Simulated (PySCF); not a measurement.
Compound: C6H2.
Bonds: C1–C2 (triple), C2–C3, C3–C4 (triple), C4–C5, C5–C6 (triple). Hydrogens: H7 on C1; H8 on C6.

Method: PBE0/6-31G* geometry optimisation, gas phase (PySCF); density fitting, grid level 1; the optimiser is geomeTRIC in internal coordinates, started from a GFN2-xTB structure.

Step 0: E = -6240.7820 eV
```
atom  x, y, z in Å  |  force x, y, z in eV/Å
C1      2.9722    0.8681    0.6793   -0.021  -0.007  -0.001
C2      1.8398    0.5374    0.4258   -0.271  -0.076  -0.064
C3      0.5722    0.1676    0.1424    0.107   0.027   0.032
C4     -0.5697   -0.1657   -0.1111   -0.096  -0.023  -0.030
C5     -1.8374   -0.5352   -0.3938    0.271   0.074   0.065
C6     -2.9699   -0.8659   -0.6461    0.016   0.007  -0.001
H7      3.9558    1.1558    0.8999    0.765   0.223   0.171
H8     -3.9539   -1.1528   -0.8656   -0.771  -0.225  -0.172
```

Question: Estimate the geometry and energy of step 1. (The exact step hangs on the optimiser's Hessian estimate; all steps are aligned on step 0, rigid shifts and turns removed.)

Answer: E = -6240.8090 eV, largest force 0.130 eV/Å
```
atom  x, y, z in Å  |  force x, y, z in eV/Å
C1      2.9895    0.8728    0.6823    0.121   0.035   0.032
C2      1.8504    0.5407    0.4290   -0.050  -0.019  -0.028
C3      0.5747    0.1684    0.1432    0.025   0.014   0.031
C4     -0.5727   -0.1653   -0.1101   -0.025  -0.013  -0.032
C5     -1.8483   -0.5379   -0.3963    0.050   0.017   0.031
C6     -2.9872   -0.8707   -0.6496   -0.121  -0.035  -0.034
H7      3.9926    1.1661    0.9074   -0.068  -0.020  -0.016
H8     -3.9900   -1.1647   -0.8750    0.068   0.021   0.016
```

The energy changes by -0.0270 eV. The first-order estimate −F·Δx gives -0.0571 eV and the mean of the old and new forces, exact on a quadratic surface, -0.0275 eV. The step makes an angle of 43° with the force vector and moves no atom by more than 0.039 Å.

The cost below is that of the whole optimisation. Time: 8.7 s of wall time; peak memory 0.41 GiB. Hardware: one thread of an Arm Neoverse N1, shared host.
